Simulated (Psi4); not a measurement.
# SiH4 (SMILES [SiH4]): r2SCAN/cc-pVTZ, part 2 of 2

Psi4 1.11.

## (3) The distorted shape: energy and gradient at r2SCAN/cc-pVTZ

Contents of input.inp:

```
memory 1600 MB

molecule molecule1 {
  Si    -0.70824290    -2.09192493     0.39905725
  H      1.12025610    -3.39281239     2.08280322
  H     -3.22346837    -2.00707623     1.63890656
  H     -0.90685311    -3.49088918    -2.02451651
  H      0.88533669     2.61500301    -0.49926564
  units au
  symmetry c1
  no_reorient
  no_com
}

set basis cc-pVTZ
set reference rks
set puream true
set e_convergence 1e-09
set d_convergence 1e-08
set scf_type pk
set dft_radial_points 99
set dft_spherical_points 590

e, wfn = gradient('r2scan', return_wfn=True)
oeprop(wfn, 'LOWDIN_CHARGES', 'MULLIKEN_CHARGES', 'QUADRUPOLE', title='R2SCAN')
print_variables()
```

On the command line:

```sh
$ psi4 input.inp input.out -n 1
```

input.out:

```text
Psi4 1.11 release

gradient() will perform analytic gradient computation.

   => Loading Basis Set <=

    Name: CC-PVTZ
    Role: ORBITAL
    Keyword: BASIS

         ---------------------------------------------------------
                                   SCF
                              RKS Reference
                        1 Threads,   1525 MiB Core
         ---------------------------------------------------------

  ==> Geometry <==

    Molecular point group: c1
    Full point group: C1

    Geometry (in Bohr), charge = 0, multiplicity = 1:

       Center              X                  Y                   Z               Mass
    ------------   -----------------  -----------------  -----------------  -----------------
         SI          -0.708242900000    -2.091924930000     0.399057250000    27.976926534650
         H            1.120256100000    -3.392812390000     2.082803220000     1.007825032230
         H           -3.223468370000    -2.007076230000     1.638906560000     1.007825032230
         H           -0.906853110000    -3.490889180000    -2.024516510000     1.007825032230
         H            0.885336690000     2.615003010000    -0.499265640000     1.007825032230

  Running in c1 symmetry.

  Rotational constants: A =      2.84606  B =      0.31685  C =      0.31685 [cm^-1]
  Rotational constants: A =  85322.64265  B =   9498.94557  C =   9498.82046 [MHz]
  Nuclear repulsion =   18.856460818009932

  Charge       = 0
  Multiplicity = 1
  Electrons    = 18
  Nalpha       = 9
  Nbeta        = 9

  ==> Algorithm <==

  SCF Algorithm Type is PK.
  DIIS enabled.
  MOM disabled.
  Fractional occupation disabled.
  Guess Type is SAD.
  Energy threshold   = 1.00e-09
  Density threshold  = 1.00e-08
  Integral threshold = 1.00e-12

  ==> Primary Basis <==

  Basis Set: CC-PVTZ
    Blend: CC-PVTZ
    Number of shells: 36
    Number of basis functions: 90
    Number of Cartesian functions: 99
    Spherical Harmonics?: true
    Max angular momentum: 3

  ==> DFT Potential <==

   => LibXC <=

    Version 7.1.2

   => Composite Functional: R2SCAN <=

    r2SCAN Meta-GGA XC Functional  (0.1021/acs.jpclett.0c02405)

    Deriv               =              1
    GGA                 =           TRUE
    Meta                =           TRUE

    Exchange Hybrid     =          FALSE
    MP2 Hybrid          =          FALSE

   => Exchange Functionals <=

    1.0000   XC_MGGA_X_R2SCAN

   => Correlation Functionals <=

    1.0000   XC_MGGA_C_R2SCAN

   => LibXC Density Thresholds  <==

    XC_MGGA_C_R2SCAN:  1.00E-15
    XC_MGGA_X_R2SCAN:  1.00E-11

   => Molecular Quadrature <=

    Radial Scheme          =       TREUTLER
    Pruning Scheme         =           NONE
    Nuclear Scheme         =       TREUTLER

    Blocking Scheme        =         OCTREE
    BS radius alpha        =              1
    Pruning alpha          =              1
    Radial Points          =             99
    Spherical Points       =            590
    Total Points           =         281152
    Total Blocks           =           2061
    Max Points             =            256
    Max Functions          =             90
    Weights Tolerance      =       1.00E-15

  ==> Integral Setup <==

  Using in-core PK algorithm.
   Calculation information:
      Number of atoms:                   5
      Number of AO shells:              36
      Number of primitives:             92
      Number of atomic orbitals:        99
      Number of basis functions:        90

      Integral cutoff                 1.00e-12
      Number of threads:                 1

  Performing in-core PK
  Using 16773120 doubles for integral storage.
  We computed 213654 shell quartets total.
  Whereas there are 222111 unique shell quartets.

  ==> DiskJK: Disk-Based J/K Matrices <==

    J tasked:                  Yes
    K tasked:                   No
    wK tasked:                  No
    Memory [MiB]:              500
    Schwarz Cutoff:          1E-12

  Cached 33.3% of DFT collocation blocks in 0.517 [GiB].

  Minimum eigenvalue in the overlap matrix is 2.8047604498E-03.
  Reciprocal condition number of the overlap matrix is 5.7603741318E-04.
    Using symmetric orthogonalization.

  ==> Pre-Iterations <==

  SCF Guess: Superposition of Atomic Densities via on-the-fly atomic UHF (no occupation information).

   -------------------------
    Irrep   Nso     Nmo
   -------------------------
     A         90      90
   -------------------------
    Total      90      90
   -------------------------

  ==> Iterations <==

                        Total Energy        Delta E     RMS |[F,P]|

   @RKS iter SAD:  -291.34898749792671   -2.91349e+02   0.00000e+00
   @RKS iter   1:  -291.65869951891978   -3.09712e-01   3.70556e-03 ADIIS/DIIS
   @RKS iter   2:  -291.54267246164812    1.16027e-01   4.27584e-03 ADIIS/DIIS
   @RKS iter   3:  -291.69375155650283   -1.51079e-01   1.72981e-03 ADIIS/DIIS
   @RKS iter   4:  -291.73408887630774   -4.03373e-02   4.84693e-04 ADIIS/DIIS
   @RKS iter   5:  -291.73715707052264   -3.06819e-03   3.86943e-05 DIIS
   @RKS iter   6:  -291.73716783934975   -1.07688e-05   1.37577e-05 DIIS
   @RKS iter   7:  -291.73716961387998   -1.77453e-06   4.26466e-06 DIIS
   @RKS iter   8:  -291.73716979839270   -1.84513e-07   1.40109e-06 DIIS
   @RKS iter   9:  -291.73716982225807   -2.38654e-08   2.51885e-07 DIIS
   @RKS iter  10:  -291.73716982294195   -6.83883e-10   6.31861e-08 DIIS
   @RKS iter  11:  -291.73716982299300   -5.10454e-11   3.59734e-10 DIIS
  Energy and wave function converged.

  ==> Post-Iterations <==

   Electrons on quadrature grid:
      Ntotal   =   18.0000000355 ; deviation = 3.552e-08

    Orbital Energies [Eh]
    ---------------------

    Doubly Occupied:

       1A    -65.884213     2A     -5.248928     3A     -3.593128
       4A     -3.588812     5A     -3.588811     6A     -0.519699
       7A     -0.347214     8A     -0.347182     9A     -0.242990

    Virtual:

      10A     -0.130784    11A      0.016937    12A      0.016973
      13A      0.035511    14A      0.163086    15A      0.163095
      16A      0.164169    17A      0.198049    18A      0.198060
      19A      0.290303    20A      0.310023    21A      0.329486
      22A      0.329507    23A      0.374034    24A      0.418201
      25A      0.555346    26A      0.555361    27A      0.611137
      28A      0.611141    29A      0.626273    30A      0.746586
      31A      0.746600    32A      0.782270    33A      0.856170
      34A      0.927311    35A      0.927319    36A      0.971787
      37A      0.971801    38A      1.035270    39A      1.035298
      40A      1.075436    41A      1.218451    42A      1.286404
      43A      1.286483    44A      1.351167    45A      1.378308
      46A      1.394477    47A      1.394532    48A      1.460799
      49A      1.566771    50A      1.566777    51A      2.159813
      52A      2.314821    53A      2.314886    54A      2.375798
      55A      2.492821    56A      2.809348    57A      2.809514
      58A      3.191930    59A      3.233226    60A      3.233248
      61A      3.306900    62A      3.306916    63A      3.324369
      64A      3.324373    65A      3.351256    66A      3.397599
      67A      3.397626    68A      3.425183    69A      3.499729
      70A      3.556225    71A      3.556325    72A      3.613654
      73A      3.613717    74A      3.631800    75A      3.701449
      76A      3.748390    77A      3.748417    78A      3.933672
      79A      3.933699    80A      3.976406    81A      4.009416
      82A      4.020560    83A      4.074105    84A      4.074146
      85A      4.211402    86A      4.264106    87A      4.264247
      88A      4.746704    89A      4.746811    90A      5.211908

    Final Occupation by Irrep:
              A
    DOCC [     9 ]
    NA   [     9 ]
    NB   [     9 ]

  @RKS Final Energy:  -291.73716982299300

   => Energetics <=

    Nuclear Repulsion Energy =             18.8564608180099320
    One-Electron Energy =                -440.3099669415850030
    Two-Electron Energy =                 151.8941721616705536
    DFT Exchange-Correlation Energy =     -22.1778358610884254
    Empirical Dispersion Energy =           0.0000000000000000
    VV10 Nonlocal Energy =                  0.0000000000000000
    Total Energy =                       -291.7371698229929962

Computation Completed

Properties will be evaluated at   0.000000,   0.000000,   0.000000 [a0]

Properties computed using the SCF density matrix

 Multipole Moments:

 ------------------------------------------------------------------------------------
     Multipole            Electronic (a.u.)      Nuclear  (a.u.)        Total (a.u.)
 ------------------------------------------------------------------------------------

 L = 1.  Multiply by 2.5417464519 to convert [e a0] to [Debye]
 Dipole X            :         11.8249022          -12.0401293           -0.2152271
 Dipole Y            :         34.9269884          -35.5627238           -0.6357354
 Dipole Z            :         -6.6635436            6.7847291            0.1211856
 Magnitude           :                                                    0.6820323

 ------------------------------------------------------------------------------------

	total time  =         29 seconds =       0.48 minutes

         ------------------------------------------------------------
                                   SCF GRAD
         ------------------------------------------------------------

  ==> Geometry <==

    Molecular point group: c1
    Full point group: C1

    Geometry (in Bohr), charge = 0, multiplicity = 1:

       Center              X                  Y                   Z               Mass
    ------------   -----------------  -----------------  -----------------  -----------------
         SI          -0.708242900000    -2.091924930000     0.399057250000    27.976926534650
         H            1.120256100000    -3.392812390000     2.082803220000     1.007825032230
         H           -3.223468370000    -2.007076230000     1.638906560000     1.007825032230
         H           -0.906853110000    -3.490889180000    -2.024516510000     1.007825032230
         H            0.885336690000     2.615003010000    -0.499265640000     1.007825032230

  Nuclear repulsion =   18.856460818009932

  ==> Basis Set <==

  Basis Set: CC-PVTZ
    Blend: CC-PVTZ
    Number of shells: 36
    Number of basis functions: 90
    Number of Cartesian functions: 99
    Spherical Harmonics?: true
    Max angular momentum: 3

  ==> DirectJKGrad: Integral-Direct SCF Gradients <==

    Gradient:                    1
    J tasked:                  Yes
    K tasked:                   No
    wK tasked:                  No
    Integrals threads:           1
    Schwarz Cutoff:          1E-12

  ==> DFT Potential <==

   => LibXC <=

    Version 7.1.2

   => Composite Functional: R2SCAN <=

    r2SCAN Meta-GGA XC Functional  (0.1021/acs.jpclett.0c02405)

    Deriv               =              1
    GGA                 =           TRUE
    Meta                =           TRUE

    Exchange Hybrid     =          FALSE
    MP2 Hybrid          =          FALSE

   => Exchange Functionals <=

    1.0000   XC_MGGA_X_R2SCAN

   => Correlation Functionals <=

    1.0000   XC_MGGA_C_R2SCAN

   => LibXC Density Thresholds  <==

    XC_MGGA_C_R2SCAN:  1.00E-15
    XC_MGGA_X_R2SCAN:  1.00E-11

   => Molecular Quadrature <=

    Radial Scheme          =       TREUTLER
    Pruning Scheme         =           NONE
    Nuclear Scheme         =       TREUTLER

    Blocking Scheme        =         OCTREE
    BS radius alpha        =              1
    Pruning alpha          =              1
    Radial Points          =             99
    Spherical Points       =            590
    Total Points           =         281152
    Total Blocks           =           2061
    Max Points             =            256
    Max Functions          =             90
    Weights Tolerance      =       1.00E-15

  -Total Gradient:
     Atom            X                  Y                   Z
    ------   -----------------  -----------------  -----------------
       1       -0.010860791553    -0.032089178026     0.006089966521
       2       -0.002299608038    -0.004270039290     0.000287123591
       3       -0.000668622295    -0.004791585324     0.000455382714
       4       -0.001535403499    -0.004229165124     0.001825993245
       5        0.015251884646     0.045048241664    -0.008595698296

	total time  =          8 seconds =       0.13 minutes

Properties will be evaluated at   0.000000,   0.000000,   0.000000 [a0]

Properties computed using the R2SCAN density matrix

 Multipole Moments:

 ------------------------------------------------------------------------------------
     Multipole            Electronic (a.u.)      Nuclear  (a.u.)        Total (a.u.)
 ------------------------------------------------------------------------------------

 L = 1.  Multiply by 2.5417464519 to convert [e a0] to [Debye]
 Dipole X            :         11.8249022          -12.0401293           -0.2152271
 Dipole Y            :         34.9269884          -35.5627238           -0.6357354
 Dipole Z            :         -6.6635436            6.7847291            0.1211856
 Magnitude           :                                                    0.6820323

 L = 2.  Multiply by 1.3450342976 to convert [e a0^2] to [Debye ang]
 Quadrupole XX       :        -32.9507911           20.2744378          -12.6763534
 Quadrupole XY       :        -28.7137572           28.8920835            0.1783263
 Quadrupole XZ       :          5.4787097           -5.5125820           -0.0338724
 Quadrupole YY       :       -108.0401236           95.8301777          -12.2099459
 Quadrupole YZ       :         16.1814272          -16.2813587           -0.0999315
 Quadrupole ZZ       :        -26.3188685           13.6014709          -12.7173976
 Traceless XX        :         22.8191366          -22.9609244           -0.1417878
 Traceless YY        :        -52.2701959           52.5948156            0.3246197
 Traceless ZZ        :         29.4510593          -29.6338912           -0.1828320

 ------------------------------------------------------------------------------------
  Mulliken Charges: (a.u.)
   Center  Symbol    Alpha    Beta     Spin     Total
       1    SI     6.91823  6.91823  0.00000  0.16354
       2     H     0.50543  0.50543  0.00000 -0.01086
       3     H     0.50543  0.50543  0.00000 -0.01086
       4     H     0.50542  0.50542  0.00000 -0.01083
       5     H     0.56549  0.56549  0.00000 -0.13099

   Total alpha =  9.00000, Total beta =  9.00000, Total charge =  0.00000

  Lowdin Charges: (a.u.)
   Center  Symbol    Alpha    Beta     Spin     Total
       1    SI     6.76754  6.76754  0.00000  0.46492
       2     H     0.55877  0.55877  0.00000 -0.11753
       3     H     0.55877  0.55877  0.00000 -0.11753
       4     H     0.55877  0.55877  0.00000 -0.11754
       5     H     0.55616  0.55616  0.00000 -0.11231

  Total alpha =  9.00000, Total beta =  9.00000, Total charge = -0.00000

  Variable Map:
  ----------------------------------------------------------------------------
  "CURRENT ENERGY"              =>    -291.737169822993
  "CURRENT REFERENCE ENERGY"    =>    -291.737169822993
  "DD SOLVATION ENERGY"         =>       0.000000000000
  "DFT FUNCTIONAL TOTAL ENERGY" =>    -291.737169822993
  "DFT TOTAL ENERGY"            =>    -291.737169822993
  "DFT VV10 ENERGY"             =>       0.000000000000
  "DFT XC ENERGY"               =>     -22.177835861088
  "GRID ELECTRONS ALPHA"        =>       9.000000017759
  "GRID ELECTRONS BETA"         =>       9.000000017759
  "GRID ELECTRONS TOTAL"        =>      18.000000035518
  "NUCLEAR REPULSION ENERGY"    =>      18.856460818010
  "ONE-ELECTRON ENERGY"         =>    -440.309966941585
  "PCM POLARIZATION ENERGY"     =>       0.000000000000
  "PE ENERGY"                   =>       0.000000000000
  "SCF ITERATION ENERGY"        =>    -291.737169822993
  "SCF ITERATIONS"              =>      11.000000000000
  "SCF TOTAL ENERGY"            =>    -291.737169822993
  "TWO-ELECTRON ENERGY"         =>     151.894172161671
  "XC GRID RADIAL POINTS"       =>      99.000000000000
  "XC GRID SPHERICAL POINTS"    =>     590.000000000000
  "XC GRID TOTAL POINTS"        =>  281152.000000000000

  Array Variable Map:
  ----------------------------------------------------------------------------
  "CURRENT DIPOLE"              =>      -0.215227105821 ... 0.121185574945 1 by 3
  "CURRENT GRADIENT"            =>      -0.010860791553 ... -0.008595698296 5 by 3
  "DFT TOTAL GRADIENT"          =>      -0.010860791553 ... -0.008595698296 5 by 3
  "R2SCAN DIPOLE"               =>      -0.215227105821 ... 0.121185574945 1 by 3
  "R2SCAN QUADRUPOLE"           =>     -12.676353388717 ... -12.717397579682 1 by 6
  "SCF DIPOLE"                  =>      -0.215227105821 ... 0.121185574945 1 by 3
  "SCF TOTAL ENERGIES"          =>    -291.348987497927 ... -291.737169822993 1 by 12
  "SCF TOTAL GRADIENT"          =>      -0.010860791553 ... -0.008595698296 5 by 3

    Psi4 run time: 0:00:37.45
```

Run time: 39 s. Hardware: 1 thread of Intel Xeon Platinum 8223CL at 3.00GHz (Skylake/Cascade Lake), shared host; peak memory 1.1 GiB.

## (4) Outcome

What follows sums up all 2 parts.

Level: r2SCAN/cc-pVTZ.

| quantity | value |
| --- | --- |
| first shape: total energy | -291.85632 Eh |
| first shape: dipole moment | 0.00 D |
| first shape: HOMO energy | -8.87 eV |
| first shape: LUMO energy | 0.77 eV |
| first shape: HOMO–LUMO gap | 9.64 eV |
| distorted shape: total energy | -291.73717 Eh |
| distorted shape: dipole moment | 1.73 D |
| distorted shape: HOMO energy | -6.61 eV |
| distorted shape: LUMO energy | -3.56 eV |
| distorted shape: HOMO–LUMO gap | 3.05 eV |
| distorted shape: largest force on an atom | 2.485 eV/Å |
| energy change with the Si1–H5 bond stretched from 1.485 to 2.672 Å | 3.242 eV |

**Reading.** One bond (distorted shape) is far stretched, which a spin-restricted single reference describes badly; a broken-symmetry solution may lie lower. With the Si1–H5 bond stretched from 1.485 to 2.672 Å the energy rises by 3.24 eV (313 kJ/mol). The first shape isn't relaxed at this level, so the change isn't measured from a minimum. A restricted reference can't describe the breaking bond well at this length. Mulliken charges (distorted shape) run from -0.13 on H5 to +0.16 on Si1.
